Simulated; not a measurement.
## Tetradymite Bi2Te3

Method: PBE-D3(BJ) (PAW).

Cell: relaxed at this level.

```
Quantity                         Value
-------------------------  -----------
interlayer binding energy  27.8 meV/Å²
layer repeat distance         10.102 Å
gap between the layers         2.591 Å
```

Spin–orbit coupling is not included; it can shift volumes and moduli of such heavy elements.

Static lattice: no zero-point or thermal effects.

It cost around 8 core-minutes (rough) of CPU time.
